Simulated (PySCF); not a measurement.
Calculation: B3LYP-D3(BJ)/def2-TZVP in PySCF 2.14.0. Gas-phase values, no solvent. B3LYP has the VWN-RPA correlation part, as in Gaussian. Excitations are Tamm–Dancoff values on a coarser integration grid. The basis has no diffuse functions, so Rydberg states are missing or too high.

Reference species (SMILES): `C#N` (neutral, multiplicity 1).

The S1 excitation (TDA) is 7.93 eV and the S1 oscillator strength is 0.000. The dipole moment is 3.03 D.

Changed species: `N#CC1CC1` (X = cyclopropyl; the reference has X = H).

**Question.** What does the change do to the S1 excitation (TDA), S1 oscillator strength and dipole moment?

**Answer.** the S1 excitation (TDA) falls by 0.90 eV, to 7.03 eV; the S1 oscillator strength hardly moves; the dipole moment rises by 1.34 D, to 4.37 D.
